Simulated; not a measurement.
Ideal-gas functions of H4NOSi (`N[SiH2][O]`) radical at 298.15 K and 1 bar, from a frequency run at PBE0-D4/def2-TZVP.

Molar mass 62.12 g/mol, point group C1 (symmetry number 1), electronic degeneracy 2, moments of inertia 18.895, 75.157, 85.084 u Å². Harmonic wavenumbers (cm⁻¹, unscaled): 124, 282, 379, 434, 620, 771, 845, 864, 891, 956, 1583, 2187, 2224, 3613, 3708.

Use S(trans) = R[1.5 ln M + 2.5 ln T − 1.1517]; rotational temperatures θ = 24.2544 K / I; S(rot) = R[ln(√π/σ · √(T³/θAθBθC)) + 1.5]; for each mode x = 1.438777 ν̃/T, S = R[x/(eˣ − 1) − ln(1 − e⁻ˣ)] and H = RT x/(eˣ − 1); 1 cm⁻¹ = 0.0119627 kJ/mol; R = 8.31446 J/(mol·K).

Task: By hand: the entropy, in J/(mol·K).

Result: Translation 160.4. Rotation: θ = 1.2836, 0.3227, 0.2851 K, giving 97.2. Vibration, mode by mode: 12.71, 6.37, 4.36, 3.54, 1.74, 0.97, 0.73, 0.67, 0.61, 0.47, 0.03, 0.00, 0.00, 0.00, 0.00, in all 32.2. Electronic 5.8. Sum 295.6 J/(mol·K).

Task: By hand: H − E and G − E in kJ/mol, counted from the electronic energy.

Result: Zero-point energy ½ × 19481 × 0.0119627 = 116.5; thermal vibration 5.8; translation, rotation and pV give 4 RT = 9.9. H − E = 132.2 kJ/mol, and G − E = 132.2 − 298.15 × 295.6/1000 = 44.1 kJ/mol.

Vibration gives 11 % of the entropy, 12.7 J/(mol·K) of it from the mode under 150 cm⁻¹: soft modes count most, and the harmonic formula is weakest for them. The sum counts one conformer and one mirror image; others add a mixing term.

Wall times of runs on this molecule (7 atoms): PBE0-D4/def2-TZVP relaxation, 47 s; PBE0-D4/def2-TZVP vibrational analysis, 56 s. They ran on 2 threads (processor not recorded). The program was a development build.
